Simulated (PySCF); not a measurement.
# BF2 (SMILES F[B]F): levels of theory compared

Aim: a comparison of 6 runs (UB3LYP/6-31G*, UB3LYP/cc-pVTZ, UBHLYP/cc-pVTZ, UM06-2X/cc-pVTZ, UPBE0/cc-pVTZ, USCS-MP2/cc-pVTZ) of BF2. 

Program for the calculation: PySCF 2.14.0.

2 further runs of the same task are left out: 2 set aside as unsound or not needed. Runs told in other sessions of the task aren't counted.

### 1 The structure to begin with

BF2 has 3 atoms, charge 0, and is taken as a doublet. SMILES: `F[B]F`. Geometry: relaxed at PBE0-D4/def2-TZVP.

Bond lengths: F1–B2 1.306 Å, B2–F3 1.306 Å. Angles: F1–B2–F3 121.1°.

### 2 A single-point energy at UB3LYP/6-31G(d) (spherical functions) (run 1)

Input file calc.py:

```python
from pyscf import gto, dft

system = gto.M(
    atom=[
    ('F', (0.513100, -1.044300, 0.160000)),
    ('B', (0.279000, 0.240500, 0.181300)),
    ('F', (-0.802900, 0.738900, -0.354600)),
],
    spin=1,
    max_memory=1860,
    basis='6-31g*',
    charge=0,
    verbose=3,
)

ks = dft.UKS(system, xc='b3lyp')
ks.grids.level = 5
ks.conv_tol = 1e-10
ks.kernel()
if not ks.converged:
    ks = ks.newton().run(ks.mo_coeff, ks.mo_occ)

etot = ks.e_tot
print(f'total energy: {etot:.8f} hartree')
```

Launch:

```
$ OMP_NUM_THREADS=1 python calc.py
```

Output:

```text
converged SCF energy = -224.558602480639  <S^2> = 0.75120417  2S+1 = 2.0012038
total energy: -224.55860248 hartree
```

Wall time 6.3 s (1 thread of Arm Neoverse V1, shared host); peak memory 0.25 GiB.

### 3 A single-point energy at UB3LYP/cc-pVTZ (run 2)

Input file run.py:

```python
from pyscf import gto, dft

system = gto.M(
    atom='''
F      0.969618    -1.973441     0.302356
B      0.527234     0.454479     0.342607
F     -1.517261     1.396319    -0.670097
''',
    max_memory=1860,
    charge=0,
    unit='bohr',
    verbose=3,
    basis='cc-pvtz',
    spin=1,
)

myscf = dft.UKS(system, xc='b3lyp')
myscf.grids.level = 5
myscf.conv_tol = 1e-10
myscf.kernel()
if not myscf.converged:
    myscf = myscf.newton().run(myscf.mo_coeff, myscf.mo_occ)

e_tot = myscf.e_tot
print('E = %.10f Eh' % e_tot)
```

Launch:

```
$ OMP_NUM_THREADS=1 python run.py
```

Output:

```text
WARN: HOMO -0.177794394057479 >= LUMO -0.17779439405748

converged SCF energy = -224.663112835402  <S^2> = 0.75135664  2S+1 = 2.0013562
E = -224.6631128354 Eh
```

It took 15 s on 1 thread of Arm Neoverse V1, shared host; peak memory 0.43 GiB.

Runs 3 to 5 aren't shown in full; the table further down has their settings and results.

### 4 The energy at USCS-MP2/cc-pVTZ (run 6)

Input file run.py:

```python
from pyscf import gto, mp

molecule = gto.M(
    atom='F 0.513100 -1.044300 0.160000; B 0.279000 0.240500 0.181300; F -0.802900 0.738900 -0.354600',
    verbose=3,
    basis='cc-pvtz',
    max_memory=1860,
    spin=1,
)

hf = molecule.UHF()
hf.conv_tol = 1e-10
hf.kernel()
if not hf.converged:
    hf = hf.newton().run(hf.mo_coeff, hf.mo_occ)

pt = mp.MP2(hf, frozen=3).run()
energy = hf.e_tot + 1.2 * pt.e_corr_os + pt.e_corr_ss / 3
print(f'total energy: {energy:.8f} hartree')
```

Launch:

```
$ OMP_NUM_THREADS=1 python run.py
```

Output:

```text
converged SCF energy = -223.707421786032  <S^2> = 0.75219364  2S+1 = 2.0021924
E(UMP2) = -224.27798150506  E_corr = -0.570559719028271
E(SCS-UMP2) = -224.259844418393  E_corr = -0.552422632361472
total energy: -224.25984442 hartree
```

Run time: 3 s. Hardware: 1 thread of Arm Neoverse V1, shared host; peak memory 0.21 GiB.

### 5 The series

```
run                                level  integration grid  frozen core orbitals  energy (Eh)  dipole moment (D) of the reference  HOMO energy (eV)  LUMO energy (eV)  wall time
  1  UB3LYP/6-31G* (spherical functions)                 5                     –  -224.558602                                0.23             -6.39             -1.96      6.3 s
  2                       UB3LYP/cc-pVTZ                 5                     –  -224.663113                                0.27             -6.88             -2.64       15 s
  3                       UBHLYP/cc-pVTZ                 5                     –  -224.578490                                0.42             -8.55             -1.38       16 s
  4                      UM06-2X/cc-pVTZ                 5                     –  -224.593148                                0.43             -8.37             -2.97       38 s
  5                        UPBE0/cc-pVTZ                 5                     –  -224.432907                                0.26             -7.19             -2.05       15 s
  6                     USCS-MP2/cc-pVTZ                 –                     3  -224.259844                                0.59            -11.25              1.89        3 s
```

### 6 Outcome

| quantity | value |
| --- | --- |
| run 6: total energy | -224.25984 Eh |
| run 6: dipole moment (Hartree–Fock density) | 0.59 D |
| run 6: HOMO energy (Hartree–Fock orbitals) (highest over α and β) | -11.25 eV |
| run 6: LUMO energy (Hartree–Fock orbitals) (lowest over α and β) | 1.89 eV |
| run 6: correlation energy (3 core orbitals frozen) | -552.4 mEh |
| run 6: ⟨S²⟩ of the reference determinant | 0.752 |

What this shows: Over runs 1, 2, 3, 4, 5 the dipole moment (its size) runs from 0.23 D (UB3LYP/6-31G*) to 0.43 D (UM06-2X/cc-pVTZ). The two ends differ in method and basis. Totals of different functionals can't be ranked against each other. All runs together took 93 s, the longest 38 s.
